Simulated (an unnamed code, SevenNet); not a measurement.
## Bulk modulus of rock-salt MgSe at several levels of theory

No measured value is used here.

```csv
level (code),value (GPa),cell (Å³/atom)
SevenNet-l3i5,64.9,20.89
LDA (unnamed code),[?],19.59
PBE (unnamed code),[?],20.89
PBEsol (unnamed code),64.7,20.23
r²SCAN (unnamed code),66.2,20.48
HSE06 (unnamed code),66.3,20.40
PBE0 (unnamed code),66.4,20.42
Hartree–Fock (unnamed code),63.1,21.63
```

**Question.** Complete the blanks.

**Answer.** 
- LDA (unnamed code), value (GPa): 69.1
- PBE (unnamed code), value (GPa): 60.6

Each level is taken at its own relaxed cell. Cutoffs and k meshes differ between the levels. The unnamed code's density-functional and Hartree–Fock values are scalar-relativistic unless marked +SOC, with PAW data made under PBE.

Machine-learned potentials (SevenNet-l3i5) are trained on DFT data: a solid inside that data is no test of them.
